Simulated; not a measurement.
**Energy of cubic perovskite BaTiO3 (cubic high-temperature phase) less that of a distorted perovskite BaTiO3, by level of theory**

The distorted phase is tetragonal (P4mm, the room-temperature form) in the PBE, PBE-D3(BJ) and PBE-D4 rows, and rhombohedral (R3m, the low-temperature form) in all others.

No measured value is used here.

```json
[
 {"level (code)": "PBE", "value (meV/atom)": "11"},
 {"level (code)": "PBEsol", "value (meV/atom)": "4"},
 {"level (code)": "PBE-D3(BJ)", "value (meV/atom)": "5"},
 {"level (code)": "PBE-D4", "value (meV/atom)": "6"},
 {"level (code)": "r²SCAN", "value (meV/atom)": "?"},
 {"level (code)": "r²SCAN-D4", "value (meV/atom)": "7"},
 {"level (code)": "r²SCAN+rVV10", "value (meV/atom)": "5"},
 {"level (code)": "PBE0", "value (meV/atom)": "12"}
]
```

**Question.** What belongs in the gaps?

**Answer.** 
- r²SCAN, value (meV/atom): 9

PBE, PBEsol, PBE-D3(BJ), PBE-D4, r²SCAN, r²SCAN-D4, r²SCAN+rVV10: the relaxation could not lower the start's symmetry, so the cell can be a saddle point above a distorted one. Values are at the level's own relaxed cell; PBE0 at the r²SCAN cell. The program's density-functional and Hartree–Fock values are scalar-relativistic unless marked +SOC, with PAW data made under PBE.
